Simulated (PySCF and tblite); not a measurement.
Results of a calculation; reference values are marked as such.
## Conformer ensemble of C3H8O2, numbered as in [CH3:1][O:2][CH2:3][CH2:4][OH:5]

Conformers came from 150 starts (ETKDG and KDG, MMFF94s, GFN2-xTB); geometries are PBE0-D3(BJ)/def2-SVP. Energies: PBE0-D3(BJ)/def2-TZVP, with GFN2-xTB thermal terms (modes under about 100 cm⁻¹ blended into free rotors). Symmetry numbers and mirror images are counted. Conformers within 4 kcal/mol (GFN2-xTB free energy) were kept, 7 at most. GIAO shieldings: PBE0/pcSseg-1. Couplings: B3LYP/pcSseg-1 with pcJ-1 on H (gas phase; spin-dipole term only for pairs with B, N, F, Si or P). Couplings are for ¹H; a prime marks the second kind of pair between the same two sets of atoms. Shifts are against TMS (¹H), TMS (¹³C) at the same level. Codes: tblite and PySCF.

Torsions listed: C1–O2–C3–C4, O2–C3–C4–O5, C3–C4–O5–H5. Of a mirror pair one member is shown.

```json
{"conformer": "1", "shape": "-173°, 58°, -48°", "symmetry": "C1 (pair)", "E(GFN2) kcal/mol": "0.00", "E(DFT) kcal/mol": "0.00", "G(298.15 K) kcal/mol": "0.00", "weight %": "89.2", "dipole D": "2.33"}
{"conformer": "2", "shape": "82°, 52°, -39°", "symmetry": "C1 (pair)", "E(GFN2) kcal/mol": "0.31", "E(DFT) kcal/mol": "1.33", "G(298.15 K) kcal/mol": "1.37", "weight %": "8.9", "dipole D": "2.30"}
{"conformer": "3", "shape": "180°, 179°, 68°", "symmetry": "C1 (pair)", "E(GFN2) kcal/mol": "1.48", "E(DFT) kcal/mol": "2.78", "G(298.15 K) kcal/mol": "2.48", "weight %": "1.4", "dipole D": "1.98"}
{"conformer": "4", "shape": "-76°, 70°, 62°", "symmetry": "C1 (pair)", "E(GFN2) kcal/mol": "1.75", "E(DFT) kcal/mol": "3.50", "G(298.15 K) kcal/mol": "3.60", "weight %": "0.2", "dipole D": "1.90"}
{"conformer": "5", "shape": "-83°, -177°, 178°", "symmetry": "C1 (pair)", "E(GFN2) kcal/mol": "2.52", "E(DFT) kcal/mol": "4.23", "G(298.15 K) kcal/mol": "3.92", "weight %": "0.1", "dipole D": "1.87"}
{"conformer": "6", "shape": "79°, 178°, -66°", "symmetry": "C1 (pair)", "E(GFN2) kcal/mol": "1.10", "E(DFT) kcal/mol": "4.02", "G(298.15 K) kcal/mol": "3.95", "weight %": "0.1", "dipole D": "0.47"}
{"conformer": "7", "shape": "80°, 175°, 66°", "symmetry": "C1 (pair)", "E(GFN2) kcal/mol": "1.66", "E(DFT) kcal/mol": "4.25", "G(298.15 K) kcal/mol": "4.11", "weight %": "0.1", "dipole D": "2.26"}
```

Weights (%) against temperature:

```csv
T (K),1,2,3,4,5,6,7,S(mix) cal/mol/K
220,95.3,4.4,0.3,0.0,0.0,0.0,0.0,1.78
260,92.4,6.7,0.7,0.1,0.0,0.0,0.0,1.99
298.15,89.2,8.9,1.4,0.2,0.1,0.1,0.1,2.19
340,85.4,11.1,2.3,0.4,0.3,0.3,0.2,2.43
380,81.7,13.0,3.3,0.7,0.5,0.4,0.4,2.67
```

Averaged shifts at 298.15 K. ¹H: 3.60 (H4, 2H), 3.35 (H1, 3H), 3.15 (H3, 2H) ppm. ¹³C: 75.5 (C3), 62.5 (C4), 59.3 (C1) ppm.

Averaged couplings (Hz): ²J(H1,H1) -11.4, ²J(H3,H3) -9.7, ³J(H3,H4) 3.3, ³J(H3,H4′) 6.6, ⁴J(H3,H5) -0.6, ²J(H4,H4) -12.9, ³J(H4,H5) 7.7.

Coordinates of conformer 1 (Å):

```xyz
13

C     1.959   -0.005    0.450
O     0.651    0.461    0.331
C    -0.219   -0.432   -0.311
C    -1.526    0.302   -0.510
O    -1.333    1.471   -1.249
H     2.013   -0.934    1.051
H     2.415   -0.212   -0.538
H     2.551    0.771    0.955
H     0.196   -0.732   -1.295
H    -0.366   -1.353    0.290
H    -2.233   -0.341   -1.058
H    -1.971    0.509    0.485
H    -0.575    1.909   -0.840
```

Coordinates of conformer 2 (Å):

```xyz
13

C     1.489   -0.848   -0.217
O     0.203   -1.048    0.293
C    -0.389    0.093    0.867
C    -0.994    0.980   -0.207
O    -1.845    0.237   -1.026
H     1.516   -0.120   -1.049
H     2.186   -0.495    0.568
H     1.851   -1.815   -0.595
H    -1.190   -0.280    1.524
H     0.338    0.652    1.489
H    -1.574    1.789    0.267
H    -0.187    1.472   -0.790
H    -1.408   -0.617   -1.142
```

H on N, O and S are left out: they exchange, and hydrogen bonds move them by several ppm. Shifts are unscaled: against experiment ¹³C can be off by 15 ppm or more and ¹H by 0.8 ppm. For its torsions the set is small; conformers may be missing.

Search and properties took 2.4 min on 1 thread of Arm Neoverse V2 (shared host) (rough), launched as `OMP_NUM_THREADS=1 python ens_run.py task.json out`.
